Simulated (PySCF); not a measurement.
One ligand changed at a time: Pt(CO)3L. All species are isolated molecules in the gas phase. One relaxed conformer stands for each flexible species; it need not be the lowest. Multiplicities are imposed; where one is given, others were not computed. Strings in code marks are SMILES.

A: free ligand CS (`[C-]#[S+]`)
B: L = CO ([Pt(CO)4])
C: L = H2S ([Pt(CO)3(H2S)])
D: ligand removed ([Pt(CO)3])
E: free ligand CNH (`[C-]#[NH+]`)

**Question.** Rank these by LUMO (lowest first), as TPSSh-D3(BJ)/def2-TZVP // TPSS-D3(BJ)/def2-SVP run with PySCF gives it.

**Answer.** D (-3.33 eV), A (-2.90 eV), C (-2.63 eV), B (-1.68 eV), E (-0.22 eV)
